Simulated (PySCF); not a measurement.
Gas-phase reaction: AlCH3 + C5H6 (cyclopentadiene) → Al + 3 C2H3 (vinyl)

Method: PySCF energies (xtb for GFN2) plus ideal-gas RRHO corrections (1 bar). † marks an energy on the PBE0/def2-TZVP geometry and frequencies; other levels use their own. Open shells (unrestricted): Al (multiplicity 2), C2H3 (vinyl) (multiplicity 2); the rest are closed-shell singlets. GFN2 has no spin-polarisation term. Spin-orbit splitting is ignored; it lowers the true energy and changes the entropy of Al. AlCH3: computed as isolated molecules; such fragments, hydroxides, amides, oligomers or adducts are transient or little studied in the gas. Warning, point group unlike the PBE0 one: C5H6 (cyclopentadiene) (GFN2-xTB).

```json
[
 {"level": "GFN2-xTB", "ΔH°(298 K), kJ": "(withheld)"},
 {"level": "M06-2X/def2-TZVP†", "ΔH°(298 K), kJ": "913"},
 {"level": "PBE/def2-TZVP†", "ΔH°(298 K), kJ": "892"},
 {"level": "PBE0/def2-TZVP", "ΔH°(298 K), kJ": "(withheld)"},
 {"level": "r2SCAN/def2-TZVP†", "ΔH°(298 K), kJ": "859"},
 {"level": "LDA/def2-TZVP†", "ΔH°(298 K), kJ": "(withheld)"}
]
```

**Question.** Some entries are withheld; supply them.

**Answer.** 
- GFN2-xTB, ΔH°(298 K), kJ: 1187
- PBE0/def2-TZVP, ΔH°(298 K), kJ: 898
- LDA/def2-TZVP†, ΔH°(298 K), kJ: 1055
